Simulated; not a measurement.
The input, for the program:

```yaml
crystal:
  periodic: [false, false, false]
  atoms:
    - {symbol: H, position_ang: [-2.403713, 0.047936, 0.000000]}
    - {symbol: H, position_ang: [-1.464713, 0.047936, 0.000000]}
    - {symbol: Si, position_ang: [0.120287, 0.047936, 0.000000]}
    - {symbol: H, position_ang: [0.516721, -1.431577, 0.000000]}
basis:
  gaussian: {orbitals: STO-3G, fitting: {mean_field: def2-universal-jkfit}}
magnetization: {spin_polarized: false, initial_magnetization: 1}
correlation: {active_space: {window: {electrons: 3, orbitals: 3}, states: [{multiplicity: 2, weights: [1, 1]}], root: 2}}
```

```sh
$ dft run in.yaml --threads 1 --pin off --events-out ev --progress --plain --max-ram 2393MiB
```

(1) What does the program do with this input?

Answers

(1) Refused. The input was made wrong on purpose (root beyond the states), so the run isn't a sound calculation of what was asked.
```
Error: the active space averages no state 2, counted from zero
```

Time and hardware: the run behind this (4 atoms in its input) lasted 0.03 s of wall time on one thread of Arm Neoverse V1. The host was shared with other jobs. The program was a development build.
